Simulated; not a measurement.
# B2H2 (singlet): inputs that go wrong at distance B1–H3 = 1.312 Å

3 inputs are run for B2H2 (singlet) as typed; the log has to tell whether the result can be used and what must change.

Method: the settings change from run to run; program: unnamed code, Gaussian basis.

15 further runs of the same task are left out: 10 that didn't finish, 5 set aside as unsound or not needed.

**1. The system**

The geometry derives from a PBE0/def2-TZVP stationary point (not a proven minimum). One bond is set to the value named and the two fragments are kept rigid.

4 atoms, charge 0, spin multiplicity 1.

Atoms are counted from 1 here; the program's logs count them from 0.

Bond lengths: B1–B2 1.525 Å, B1–H3 1.312 Å, B2–H4 1.176 Å. Angles: B2–B1–H3 180.0°, B1–B2–H4 180.0°.

Geometry (Å):

```xyz
4
B2H2
B     0.0000    0.0000    0.7285
B     0.0000    0.0000   -0.7966
H     0.0000    0.0000    2.0405
H     0.0000    0.0000   -1.9723
```

**2. Input 1**

File in.yaml:

```yaml
crystal:
  periodic: [false, false, false]
  atoms:
    - {symbol: B, position_ang: [0.000000, 0.000000, 0.728453]}
    - {symbol: B, position_ang: [0.000000, 0.000000, -0.796586]}
    - {symbol: H, position_ang: [0.000000, 0.000000, 2.040453]}
    - {symbol: H, position_ang: [0.000000, 0.000000, -1.972320]}
basis:
  gaussian: {orbitals: 6-31G}
magnetization: {spin_polarized: false}
correlation: {method: fic_mrcisd_q, electrons: valence}
```

The run is started by

```sh
> dft run in.yaml --threads 1 --pin off --events-out ev --progress --plain --max-ram 2393MiB
```

Log:

```text
Error: this correlation method needs an active space: name one as the reference
```

Wall time 0.03 s (1 thread of Arm Neoverse V1, shared host).

**Diagnosis.** The run was refused. This method needs an active space and has none. Cure: add an active_space block.

**3. Input 2**

File in.yaml:

```yaml
crystal:
  periodic: [false, false, false]
  atoms:
    - {symbol: B, position_ang: [0.000000, 0.000000, 0.728453]}
    - {symbol: B, position_ang: [0.000000, 0.000000, -0.796586]}
    - {symbol: H, position_ang: [0.000000, 0.000000, 2.040453]}
    - {symbol: H, position_ang: [0.000000, 0.000000, -1.972320]}
basis:
  gaussian: {orbitals: 6-31G}
correlation: {active_space: {window: {electrons: 2, orbitals: 2}}}
magnetization: {spin_polarized: true, initial_magnetization: 0}
```

The command is unchanged.

Log:

```text
Error: invalid value for `correlation.active_space`: it starts from restricted Hartree–Fock orbitals; set hamiltonian.xc: hf without magnetization.spin_polarized
```

It took 0.03 s on 1 thread of Arm Neoverse V1, shared host.

**Diagnosis.** The run was refused. An active space is asked on unrestricted orbitals. Fix: drop spin_polarized: true.

**4. Input 3**

File in.yaml:

```yaml
crystal:
  periodic: [false, false, false]
  atoms:
    - {symbol: B, position_ang: [0.000000, 0.000000, 0.728453]}
    - {symbol: B, position_ang: [0.000000, 0.000000, -0.796586]}
    - {symbol: H, position_ang: [0.000000, 0.000000, 2.040453]}
    - {symbol: H, position_ang: [0.000000, 0.000000, -1.972320]}
basis:
  gaussian: {orbitals: pcseg-2}
hamiltonian: {xc: pbe0}
correlation: {method: sc_nevpt2, electrons: outside_noble_gas, active_space: {window: {electrons: 2, orbitals: 2}}}
```

Launched as before.

Log:

```text
Error: invalid value for `correlation.active_space`: it starts from restricted Hartree–Fock orbitals; set hamiltonian.xc: hf without magnetization.spin_polarized
```

Wall time 0.03 s (1 thread of Arm Neoverse V1, shared host).

**Diagnosis.** The run was refused. An active space is asked on a functional's orbitals. Fix: start from Hartree-Fock.

**5. How the runs ended**

| input | level | ended | cause | time |
| --- | --- | --- | --- | --- |
| 1 | 'fic_mrcisd_q'/6-31G | refused | this method needs an active space and has none | 0.03 s |
| 2 | CASSCF(2,2)/6-31G | refused | an active space is asked on unrestricted orbitals | 0.03 s |
| 3 | NEVPT2(2,2)/pcseg-2 | refused | an active space is asked on a functional's orbitals | 0.03 s |

3 refused.
